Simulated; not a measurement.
# [PH2]− (phosphanide): levels of theory compared

We compute a comparison of 6 runs (PBE/3-21G, UPBE/6-31G*, CCSD/3-21G, UCCSD(T)/3-21G, CCSD(T)/6-31G*, FCI/3-21G) of [PH2]− (phosphanide). 

The calculation is run with an electronic-structure code.

2 further runs of the same task are left out: 2 that didn't finish.

## (1) Starting point

The species is [PH2]− (3 atoms), meant as a singlet with charge -1. As SMILES, `[PH2-]`. The H2–P1 distance was set to 2.018 Å, away from the relaxed value. At this shape a bond of the SMILES string is far longer than usual.

Bond lengths: P1–H3 1.345 Å. A long bond or contact: P1–H2 2.018 Å.

## (2) A single-point energy at PBE/3-21G (run 1)

molecule.yaml

```yaml
crystal:
  periodic: [false, false, false]
  atoms:
    - symbol: P
      position_ang: [0.695579, -0.935462, 0.285009]
    - symbol: H
      position_ang: [0.105590, 0.990220, 0.165130]
    - symbol: H
      position_ang: [-0.407841, -1.338532, -0.370221]
basis:
  gaussian:
    orbitals: 3-21G.json
total_charge: -1
magnetization:
  spin_polarized: false
hamiltonian:
  xc: pbe
accuracy: high
```

The basis set 3-21G is read from a file made from the Basis Set Exchange's data (not shown).

On the command line:

```sh
dft run molecule.yaml --threads 1 --pin off --max-ram 2610MiB --events-out events.jsonl --progress --plain --runs-dir runs
```

Log:

```text
Warning: RAYON_NUM_THREADS=1 ignored (pool sized by the plan → 1); use --threads N
Functional definition: PBE
  name "PBE"
  parameter kappa = 0.804
  parameter beta = 0.06672455060314922
  exchange = pbe_x(kappa = kappa, mu = beta*pi^2/3)
  correlation = pbe_c(beta = beta)
319 factors; integrals over basis functions are off by at most 2.2e-9 eV
mean field evaluation 1: about -9266.6464 eV, gradient 9.6e0 eV
mean field evaluation 2: about -9265.4781 eV, gradient 1.8e1 eV
mean field evaluation 4: about -9267.0005 eV, gradient 2.4e-1 eV
mean field evaluation 8: about -9266.9930 eV, gradient 1.7e-2 eV
mean field evaluation 16: about -9266.9930 eV, gradient 3.5e-8 eV
mean field -9266.99296768 eV, -340.5557101689 hartree, gradient 5.5e-8 eV, S^2 0.000000; 0 other end points of the search recorded, 0 dependent functions left out
reference -9266.99296942 eV, -340.5557102327 hartree; 9, 9 occupied and 8, 8 virtual orbitals, 319 factors
Total energy: -9266.99296942 eV, -340.5557102327 hartree
```

Wall time 0.5 s (1 thread of Arm Neoverse V1, shared host).

## (3) The energy at UPBE/6-31G(d) (spherical functions) (run 2)

molecule.yaml

```yaml
crystal:
  periodic: [false, false, false]
  atoms:
    - {symbol: P, position_ang: [0.695579, -0.935462, 0.285009]}
    - {symbol: H, position_ang: [0.105590, 0.990220, 0.165130]}
    - {symbol: H, position_ang: [-0.407841, -1.338532, -0.370221]}
basis:
  gaussian: {orbitals: 6-31G_st_-spherical.json}
hamiltonian: {xc: {name: PBE}}
total_charge: -1
magnetization: {spin_polarized: true}
accuracy: high
```

The basis set 6-31G* is read from a file made from the Basis Set Exchange's data (not shown).

On the command line:

```sh
dft run molecule.yaml --threads 1 --pin off --max-ram 2610MiB --events-out events.jsonl --progress --plain --runs-dir runs
```

Log:

```text
Warning: RAYON_NUM_THREADS=1 ignored (pool sized by the plan → 1); use --threads N
[... 6 set-up lines as earlier in the session ...]
383 factors; integrals over basis functions are off by at most 3.4e-9 eV
mean field evaluation 1: about -9313.7570 eV, gradient 6.8e0 eV
mean field evaluation 2: about -9312.3003 eV, gradient 1.4e1 eV
mean field evaluation 4: about -9314.1549 eV, gradient 3.7e-1 eV
mean field evaluation 8: about -9314.1495 eV, gradient 4.6e-3 eV
mean field evaluation 16: about -9314.1495 eV, gradient 1.4e-8 eV
mean field -9314.14948615 eV, -342.2886802588 hartree, gradient 1.1e-8 eV, S^2 0.000000; 0 other end points of the search recorded, 0 dependent functions left out
reference -9314.14948817 eV, -342.2886803329 hartree; 9, 9 occupied and 13, 13 virtual orbitals, 383 factors
Total energy: -9314.14948817 eV, -342.2886803329 hartree
```

Wall time 1 s (1 thread of Arm Neoverse V1, shared host); peak memory 0.097 GiB.

Runs 3 to 5 aren't shown in full; the table further down has their settings and results.

## (4) A single-point energy at FCI/3-21G (run 6)

job.yaml

```yaml
crystal:
  periodic: [false, false, false]
  atoms:
    - {symbol: P, position_ang: [0.695579, -0.935462, 0.285009]}
    - {symbol: H, position_ang: [0.105590, 0.990220, 0.165130]}
    - {symbol: H, position_ang: [-0.407841, -1.338532, -0.370221]}
basis:
  gaussian: {orbitals: 3-21G.json}
total_charge: -1
correlation: {method: fci, frozen_orbitals: {H: 0, P: 5}}
accuracy: high
```

The basis set 3-21G is read from a file made from the Basis Set Exchange's data (not shown).

On the command line:

```sh
dft run job.yaml --threads 1 --pin off --max-ram 2610MiB --events-out events.jsonl --progress --plain --runs-dir runs
```

Log:

```text
Warning: RAYON_NUM_THREADS=1 ignored (pool sized by the plan → 1); use --threads N
Functional definition: HF
  name "HF"
  exchange = exact_x
  correlation = 0
319 factors; integrals over basis functions are off by at most 2.2e-9 eV
mean field evaluation 1: about -9253.1345 eV, gradient 9.0e0 eV
mean field evaluation 2: about -9253.1366 eV, gradient 9.0e0 eV
mean field evaluation 4: about -9253.5402 eV, gradient 5.1e-1 eV
mean field evaluation 8: about -9253.5417 eV, gradient 1.3e-5 eV
mean field -9253.54172452 eV, -340.0613861004 hartree, gradient 3.0e-8 eV, S^2 0.000000; 0 other end points of the search recorded, 0 dependent functions left out; unrestricted orbitals would lower it
mean field evaluation 16: about -9253.4767 eV, gradient 2.7e0 eV
5 core orbitals not correlated: weight in the atoms' cores, before any rotation towards them, 1.000 or more for the frozen orbitals, at most 0.000 for the correlated occupied ones
reference -9253.54172452 eV, -340.0613861004 hartree; 4, 4 occupied and 8, 8 virtual orbitals, 319 factors
state -9255.84758888 eV, -340.1461250527 hartree
Total energy: -9255.84758888 eV, -340.1461250527 hartree
```

Wall time 0.71 s (1 thread of Arm Neoverse V1, shared host).

## (5) The series

| run | level | frozen core orbitals | energy (Eh) | wall time |
| --- | --- | --- | --- | --- |
| 1 | PBE/3-21G | – | -340.555710 | 0.5 s |
| 2 | UPBE/6-31G* (spherical functions) | – | -342.288680 | 1 s |
| 3 | CCSD/3-21G | 5 | -340.144590 | 0.16 s |
| 4 | UCCSD(T)/3-21G | 5 | -340.145769 | 0.36 s |
| 5 | CCSD(T)/6-31G* (spherical functions) | 5 | -341.916107 | 0.24 s |
| 6 | FCI/3-21G | 5 | -340.146125 | 0.71 s |

## (6) Summary of results

| quantity | value |
| --- | --- |
| run 6: total energy | -340.14613 Eh |
| run 6: correlation energy (5 core orbitals frozen) | -84.7 mEh |

**Reading.** Against full CI in this basis: CCSD +1.5 mEh; UCCSD(T) +0.4 mEh. In runs 3, 5 the log says that unrestricted orbitals would lower the reference, so the values rest on an unstable closed-shell determinant (other closed-shell runs at this shape may share the fault). All runs together took 3 s, the longest 1 s.
